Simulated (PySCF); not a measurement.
**Structure revision by computed shifts**

A compound C5H8O gives the data below (simulated from a calculation) and was assigned the structure `CO[C@]12C[C@H]1C2`.

13C{1H} NMR (computed): δ 53.7 (CH, 2C), 30.6 (CH2, 2C), 21.4 (CH2).

1H NMR (500 MHz, computed): δ 3.05 (m, 2H), 1.98 (m, 2H), 1.55 (m, 1H), 1.40 (m, 1H), 1.31 (m, 2H).

PySCF 2.14.0 with density-fitted response routines calculation with shieldings: GIAO PBE0/pcSseg-1 and geometry from GFN2-xTB; no relativistic terms, a single conformation, no solvent model, averaged over atoms made equivalent by symmetry, fast rotation or ring inversion.

Shifts are taken against calculated references (same method and geometry level): 1H (31.72 ppm) and 13C (186.93 ppm) against TMS.

Problem. Compare with the shifts computed for the proposed structure, pairing carbons in order of shift.

Solution. Mapped SMILES: `[CH3:1][O:2][C@:3]12[CH2:4][C@H:5]1[CH2:6]2` (H(Xn): hydrogen on atom n).

| atom | computed for proposal | given list | difference |
| --- | --- | --- | --- |
| C1 | 62.2 | 53.7 | +8.5 |
| C3 | 57.5 | 53.7 | +3.8 |
| C4 | 33.4 | 30.6 | +2.8 |
| C6 | 33.4 | 30.6 | +2.8 |
| C5 | 7.8 | 21.4 | -13.6 |

The rms difference is 7.6 ppm and the largest -13.6 ppm at C5 (three-membered-ring carbon). The proposal also would give 4 carbon signals, not 3. The carbon types in order of shift don't match either: CH3, C, CH2, CH2, CH for the proposal against CH, CH, CH2, CH2, CH2 in the data. The proposal doesn't fit.

Problem. Which isomer fits?

Solution. `[C@H]12CCC[C@H]1O2`.

Carbon types of the structure: 2 × CH, 3 × CH2, which accounts for all hydrogens. δC 53.7: epoxide ring carbon; deshielded by the electronegative neighbour. δC 30.6, 21.4: sp3 CH2 in a ring; a saturated carbon with 2 carbon neighbours and no heteroatom attached. δH 3.05: hydrogen on an epoxide ring carbon; its carbon carries O, which withdraws density. δH 1.98, 1.55, 1.40, 1.31: hydrogen on an sp3 CH2 in a ring.

Other isomers checked: OCCC1=CC1 (rms 45.5 ppm); C1=COCCC1 (rms 52.4 ppm).

The data come from this structure; uniqueness wasn't tested.

Shifts are as computed. Against solution values, carbons near 30 ppm lie about +3 ppm off and those near 130 ppm about +5 ppm. Of 1211 compounds with measured shifts, 218 miss one by over three times the rms of a fit or turn the order of signals round; such compounds aren't used in these exercises. Multiplicities follow the n + 1 count of equivalent neighbours, as no J values were calculated; m marks all less simple cases, F and P coupling included.

Run times: 4 timed runs behind this (PBE0/pcSseg-1 NMR shielding; inputs of 14 atoms) took 10 to 15 s of wall time each, on one thread of Arm Neoverse V1 (where recorded). Some hosts were shared with other jobs.
